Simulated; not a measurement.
Seven cases of atomisation energy of first-row species (electronic energies, kcal/mol); geometries: B3LYP-D3(BJ)/def2-TZVP. The cases were drawn at random from those of this class that have a high level and all functionals, leaving out states under which another spin lies or may lie. Left out are anions, K, Ca, elements past Kr, ionisation of Li, Na and Mg, pi-pi* triplets of linear molecules and other triplets made from a closed-shell parent. Runs that doubt their state, and full CI more than 15 mEh from coupled cluster, are set aside; a case stays where another high level and all functionals remain. AFQMC serves as high level only in triple zeta or larger, with a steady walk, a bar under 0.8 kcal/mol and agreement with other high levels or trials where they ran; where none ran, an unstable determinant or (outside 3d species) a high T1 diagnostic also bars it, so strongly correlated cases are thinned. No case was kept or dropped by the size of a functional's miss. High levels with a bar over 0.5 kcal/mol are left out too, and the seventh case lies inside the range of the six. Affinities count positive where energy is released, gaps as the second state minus the first. B3LYP is by the program in def2-TZVPD. High levels: P = CCSD(T)/CBS(cc-pVQZ,cc-pV5Z) + [CCSDT(Q) - CCSD(T)]/cc-pV5Z + [FCI - CCSDT(Q)]/cc-pVDZ + core + X2C; Q = CCSD(T)/CBS(cc-pVTZ,cc-pVQZ) + [CCSDT(Q) - CCSD(T)]/cc-pVDZ + core + X2C; R = CCSD(T)/CBS(cc-pVTZ,cc-pVQZ) + [CCSDT(Q) - CCSD(T)]/cc-pVTZ + core + X2C. UHF or UKS for unpaired electrons; spin-orbit terms are left out. CBS(X,Y): correlation extrapolated as X^-3, Hartree-Fock from the larger set (Q,5: extrapolated as (X+1)exp(-9√X)). A bracket is a step between two methods taken in the basis named. Functionals run without relativity, which enters their misses. 'core' is core correlation in cc-pwCVTZ, 'X2C' scalar relativity in cc-pVTZ-DK, both at CCSD(T). Full CI freezes restricted core orbitals, also for open shells; the composite that ends in it estimates full CI at the basis-set limit. Where a partner has so few electrons that a lower coupled-cluster level is exact, that level stands in.

```csv
case,B3LYP,level,high level
"C4H5N (cyclopropanecarbonitrile, SMILES N#CC1CC1)",1046.8,Q,1053.8
C4H6 (SMILES C1[C@H]2C[C@@H]12),977.4,Q,987.1
"HO (SMILES [OH], doublet)",107.4,P,107.3
"C4H8 (cyclobutane, SMILES C1CCC1)",1140.5,Q,1151.4
"C2HF3 (1,1,2-trifluoroethene, SMILES FC=C(F)F)",579.7,Q,585.1
"CH4B (SMILES C[BH], doublet)",481.6,R,478.9
C2F3N (SMILES N#CC(F)(F)F),633.3,Q,withheld
```

### Question
Fit a straight line from B3LYP to the high level over the first six rows by least squares, predict the seventh, and compare with the calculation.

### Answer
Means: B3LYP 722.23, high level 727.27. Sxx = 801641, Sxy = 810888, slope 1.0115, intercept -3.27 kcal/mol; residual standard deviation 3.1 kcal/mol. Seventh row: 1.0115·(633.3) -3.27 = 637.3 kcal/mol. The calculation gave 642.4 kcal/mol: the line differs from it by -5.1, B3LYP itself by -9.1.
